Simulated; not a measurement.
Program: an electronic-structure code.

Input file:

```yaml
crystal:
  periodic: [false, false, false]
  atoms:
    - { symbol: Al, position_ang: [-0.000193, 0.005536, -0.0153] }
    - { symbol: Cl, position_ang: [0.01107, -0.000505, 2.101271] }
    - { symbol: C, position_ang: [1.701401, 0.010735, -0.960549] }
    - { symbol: H, position_ang: [2.048353, -1.016583, -1.142572] }
    - { symbol: H, position_ang: [1.617066, 0.49446, -1.942593] }
    - { symbol: H, position_ang: [2.492037, 0.516685, -0.393637] }
    - { symbol: H, position_ang: [-1.434033, -0.010428, -0.69242] }
basis:
  gaussian: { orbitals: "6-31G*" }
hamiltonian:
  xc: r2scan
  dispersion: d4
md:
  timestep: 10.0
  n_steps: 25
  ensemble: nvt_langevin
  temperature: 400.0
  initial_velocities: maxwell_boltzmann
  seed: 608406
  friction: 0.005
```

Command:

```bash
$ dft run input.yaml --threads 1 --pin off --max-ram 2048MiB --backend cpu --events-out ev --progress --plain --runs-dir out
```

Task: What happens when this is run, and what is wrong with the input?

Result: The time step is many times too long. The program accepted the input, but its numbers aren't properties of this system. The run was cut off at its time limit.

```
md step     0: t =     0.00 fs  T =   342.9 K  F+E_penalty+E_count = -20220.53560555 eV  E_kin = 0.310224 eV  (25 SCF iters)
[... lines left out ...]
Error: SIGTERM received: run cancelled behind 142 evaluations of the mean field
```

Run time: the r2SCAN-D4/6-31G* dynamics run behind this (7 atoms in its input) was stopped at its time limit after 90 s of wall time on one thread of Arm Neoverse V2, with a peak memory of 0.13 GiB. The host was shared, so the time is rough. The program was a development build.
